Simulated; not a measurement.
Atom: gallium atom, Ga, charge 0, multiplicity 2.

Basis-set convergence of Hartree-Fock and MP2 correlation energies (hartree) with the program. Valence correlation only, unless marked. Open shells are spin-unrestricted. Spin-orbit coupling is left out. Frozen are the shells of the preceding noble gas and the d and f shells that filled before the atom's block. Non-relativistic.

```json
[
 {"basis": "aug-cc-pVDZ", "functions": "36", "E(HF)": "-1923.19296", "E(corr, MP2)": "-0.02936"},
 {"basis": "aug-cc-pVTZ", "functions": "59", "E(HF)": "-1923.26202", "E(corr, MP2)": "-0.03369"},
 {"basis": "aug-cc-pVQZ", "functions": "93", "E(HF)": "-1923.26423", "E(corr, MP2)": "-0.03624"}
]
```

Extrapolating the two largest sets (X = 3 and 4) as X^-3: E(corr) = (64·(-0.03624) - 27·(-0.03369))/37 = -0.0381 Eh, an estimate of the basis-set limit. The largest set recovers 95.1 % of it, the smallest 77.1 %.
